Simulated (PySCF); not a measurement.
A species of formula C5H8O has this rotational fingerprint, computed with PBE0-D3(BJ)/def2-SVP geometry optimisation, gas phase (PySCF 2.14.0):

| Item | Value |
| --- | --- |
| Rotational constants | A = 5235, B = 4787, C = 2726 MHz |
| Dipole components | \|μa\| = 1.03 D, \|μb\| = 0.66 D, \|μc\| = 0.26 D |
| Inertial defect | -16.68 u·Å² |
| κ | 0.64 |

Question: Which candidate fits, each taken in the one conformer that was computed?
A. `[CH2:1]=[C:2]=[CH:3][CH2:4][O:5][CH3:6]` with C2–C3–C4–O5 131°, C3–C4–O5–C6 177°
B. `[CH:1]1=[CH:2][O:3][CH2:4][CH2:5][CH2:6]1` with C1–C2–O3–C4 -12°, C2–O3–C4–C5 44°, O3–C4–C5–C6 -60°, C4–C5–C6–C1 43°
C. `[CH2:1]=[CH:2][C:3](=[O:4])[CH2:5][CH3:6]` with C1–C2–C3–O4 178°, C2–C3–C5–C6 179°
D. `[CH3:1]/[CH:2]=[C:3]1\[CH2:4][C@H:5]1[OH:6]` with C4–C5–O6–H 61°
E. `[O:1]=[C:2]1[CH2:3][CH2:4][CH2:5][CH2:6]1` with O1–C2–C3–C4 168°, C2–C3–C4–C5 31°, C3–C4–C5–C6 -38°, C4–C5–C6–C2 31°

Answer: B. It is C1=COCCC1, an asymmetric top, point group C1. The candidates at the same level (rigid rotor, commonest isotopes):

```csv
SMILES,A (MHz),B (MHz),C (MHz),μa (D),μb (D),μc (D),Δ (u·Å²),point group,rotor
C=C=CCOC,17011,1385,1362,0.35,0.73,0.98,-23.54,C1,near-prolate asymmetric top
C=CC(=O)CC,6640,2474,1844,1.38,2.63,0.03,-6.28,near Cs,asymmetric top
C1=COCCC1,5235,4787,2726,1.03,0.66,0.26,-16.68,C1,asymmetric top
C/C=C1\C[C@H]1O,8650,2039,1808,1.75,0.01,0.55,-26.66,C1,near-prolate asymmetric top
O=C1CCCC1,6675,3366,2421,2.87,0.00,0.00,-17.11,C2,asymmetric top
```

`C=C=CCOC` has A 225 % too high; `O=C1CCCC1` has B 30 % too low; `C/C=C1\C[C@H]1O` has A 65 % too high; `C=CC(=O)CC` has B 48 % too low. No structure here is proved a minimum.

Run times: 5 timed runs behind this (PBE0-D3(BJ)/def2-SVP geometry optimisation; inputs of 14 atoms) took 26 s to 2.7 min of wall time each (median 37 s), on one thread of Arm Neoverse V2 (where recorded). Some hosts were shared with other jobs, which can slow a run.
